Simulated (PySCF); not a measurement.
# BH3F− (SMILES [BH3-]F): levels of theory compared

Aim: a comparison of 6 runs (M06-2X/STO-6G, SVWN5/STO-6G, UPBE0/STO-6G, UMP2/STO-6G, BCCD(T)/STO-6G, CCSDT(Q)/STO-6G) of BH3F−. The job is set up through a Python script.

Program for the calculation: PySCF 2.14.0.

2 further runs of the same task are left out: 2 set aside as unsound or not needed.

## Step 1: The structure to begin with

BH3F− has 5 atoms, charge -1, and is taken as a singlet. SMILES: `[BH3-]F`. The B1–H5 distance was set to 2.702 Å, away from the relaxed value. At this shape a bond of the SMILES string is far longer than usual.

Bond lengths: B1–F2 1.447 Å, B1–H3 1.227 Å, B1–H4 1.228 Å. Angles: F2–B1–H3 108.4°, F2–B1–H4 108.4°, H3–B1–H4 110.7°.

## Step 2: The energy at M06-2X/STO-6G (run 1)

Contents of calc.py:

```python
from pyscf import gto, dft

mol = gto.M(
    atom='''
B     -1.332563    -2.317621     0.661049
F      0.351750    -3.729605     2.287839
H     -3.281986    -1.873667     1.836440
H     -1.783849    -3.603711    -1.216677
H      0.986607     2.032778    -0.668283
''',
    max_memory=1860,
    basis='sto-6g',
    charge=-1,
    verbose=4,
    unit='bohr',
)

mf = dft.RKS(mol, xc='m06-2x')
mf.grids.level = 5
mf.conv_tol = 1e-10
mf.kernel()
if not mf.converged:
    mf = mf.newton().run(mf.mo_coeff, mf.mo_occ)

etot = mf.e_tot
print(f'total energy: {etot:.8f} hartree')
```

On the command line:

```
$ OMP_NUM_THREADS=1 python calc.py
```

The log of the run:

```text
PySCF version 2.14.0

[... 74 lines left out ...]
converged SCF energy = -125.59823646359
total energy: -125.59823646 hartree
```

Run time: 5.4 s. Hardware: 1 thread of AMD EPYC 7R43 (Zen 3), shared host; peak memory 0.16 GiB.

## Step 3: A single-point energy at SVWN5/STO-6G (run 2)

Contents of calc.py:

```python
from pyscf import gto, dft

system = gto.M(
    atom=[
    ('B', (-0.705162, -1.226432, 0.349812)),
    ('F', (0.186138, -1.973622, 1.210672)),
    ('H', (-1.736752, -0.991502, 0.971802)),
    ('H', (-0.943972, -1.907002, -0.643838)),
    ('H', (0.522090, 1.075700, -0.353640)),
],
    verbose=3,
    max_memory=1860,
    basis='sto-6g',
    charge=-1,
)

calc0 = dft.RKS(system)
calc0.xc = 'svwn'
calc0.conv_tol = 1e-10
calc0.grids.level = 5
calc0.kernel()
if not calc0.converged:
    calc0 = calc0.newton().run(calc0.mo_coeff, calc0.mo_occ)

etot = calc0.e_tot
print('E(%s) = %.9f' % ('SVWN5', etot))
```

On the command line:

```
$ OMP_NUM_THREADS=1 python calc.py
```

The log of the run:

```text
converged SCF energy = -124.669646190414
E(SVWN5) = -124.669646190
```

Wall time 4.2 s (1 thread of AMD EPYC 7R43 (Zen 3), shared host); peak memory 0.13 GiB.

Runs 3 to 4 aren't shown in full; the table further down has their settings and results.

## Step 4: The energy at BCCD(T)/STO-6G (run 5)

Contents of input.py:

```python
from pyscf import gto, scf, cc
from pyscf.cc.bccd import bccd_kernel_

system = gto.M(
    atom='''
B       -0.705162      -1.226432       0.349812
F        0.186138      -1.973622       1.210672
H       -1.736752      -0.991502       0.971802
H       -0.943972      -1.907002      -0.643838
H        0.522090       1.075700      -0.353640
''',
    basis='sto-6g',
    spin=0,
    verbose=3,
    max_memory=1860,
    charge=-1,
)

myscf = scf.RHF(system)
myscf.conv_tol = 1e-10
myscf.kernel()
if not myscf.converged:
    myscf = myscf.newton().run(myscf.mo_coeff, myscf.mo_occ)

mycc = cc.CCSD(myscf, frozen=2).run()
mycc = bccd_kernel_(mycc, diis=True)
e_t = mycc.ccsd_t()
energy = mycc.e_tot + e_t
print(f'total energy: {energy:.8f} hartree')
```

On the command line:

```
$ OMP_NUM_THREADS=1 python input.py
```

The log of the run:

```text
converged SCF energy = -124.985917522069
E(CCSD) = -125.117282681671  E_corr = -0.1313651596017471
BCCD loop starts.

[... 26 lines left out ...]
CCSD converged
[... 27 lines left out ...]
CCSD converged
[... 24 lines left out ...]
CCSD converged
[... 22 lines left out ...]
CCSD converged
[... 3 lines left out ...]
total energy: -125.12213873 hartree
```

Wall time 1.1 s (1 thread of AMD EPYC 7R43 (Zen 3), shared host); peak memory 0.1 GiB.

## Step 5: A single-point energy at CCSDT(Q)/STO-6G (run 6)

Contents of job.py:

```python
from pyscf import gto, scf, cc

system = gto.Mole()
system.atom = '''
B     -1.332563    -2.317621     0.661049
F      0.351750    -3.729605     2.287839
H     -3.281986    -1.873667     1.836440
H     -1.783849    -3.603711    -1.216677
H      0.986607     2.032778    -0.668283
'''
system.charge = -1
system.max_memory = 1860
system.spin = 0
system.verbose = 4
system.basis = 'sto-6g'
system.unit = 'bohr'
system.build()

mf = scf.RHF(system)
mf.conv_tol = 1e-10
mf.kernel()
if not mf.converged:
    mf = mf.newton().run(mf.mo_coeff, mf.mo_occ)

mycc = cc.CCSDT(mf, frozen=2)
mycc.kernel()
e_bracket, e_q = mycc.ccsdt_q()
etot = mycc.e_tot + e_q
print('Final energy', etot)
```

On the command line:

```
$ OMP_NUM_THREADS=1 python job.py
```

The log of the run:

```text
PySCF version 2.14.0

[... 57 lines left out ...]
converged SCF energy = -124.985917546888
[... 16 lines left out ...]
WARN: A large `blksize` is being used, which may cause large memory consumption
[... 13 lines left out ...]
Init t2, MP2 energy = -125.077026012606  E_corr(MP2) -0.091108465718
[... 16 lines left out ...]
RCCSDT converged
[... 5 lines left out ...]
Final energy -125.12208651380982
```

Run time: 1.9 s. Hardware: 1 thread of AMD EPYC 7R43 (Zen 3), shared host; peak memory 0.1 GiB.

## Step 6: The series

```
run            level  follow instability  integration grid  energy (Eh)  HOMO energy (eV)  LUMO energy (eV)  HOMO–LUMO gap (eV)  wall time
  1    M06-2X/STO-6G                   –                 5  -125.598236              4.50             10.30                5.80      5.4 s
  2     SVWN5/STO-6G                   –                 5  -124.669646              6.67              9.04                2.38      4.2 s
  3     UPBE0/STO-6G                 yes                 5  -125.528507              5.50              9.50                4.00       11 s
  4      UMP2/STO-6G                 yes                 –  -125.087059              3.17             13.42               10.25      1.1 s
  5   BCCD(T)/STO-6G                   –                 –  -125.122139                 –                 –                   –      1.1 s
  6  CCSDT(Q)/STO-6G                   –                 –  -125.122087              3.44             12.74                9.30      1.9 s
```

## Step 7: Results

```
                                                    quantity          value
                                         run 6: total energy  -125.12209 Eh
                  run 6: HOMO energy (Hartree–Fock orbitals)        3.44 eV
                  run 6: LUMO energy (Hartree–Fock orbitals)       12.74 eV
run 6: HOMO–LUMO gap (to an unbound level, set by the basis)        9.30 eV
          run 6: correlation energy (2 core orbitals frozen)     -136.2 mEh
                                        run 6: T1 diagnostic          0.070
```

Over runs 1, 2, 3 the HOMO–LUMO gap runs from 2.38 eV (SVWN5/STO-6G) to 5.80 eV (M06-2X/STO-6G). The empty levels of an anion lie above zero and hang on the basis. Totals of different functionals can't be ranked against each other. In runs 1, 2, 3, 4, 6 the HOMO lies above zero, so the outermost electron may be held by the basis alone. In runs 1, 2, 3, 4, 5, 6 the basis is minimal, so the values are rough. Spin contamination of the reference: run 4 ⟨S²⟩ = 0.86. Where it is this large, the reference is a mixture of spin states, and values that rest on it are in doubt. All runs together took 24 s, the longest 11 s.
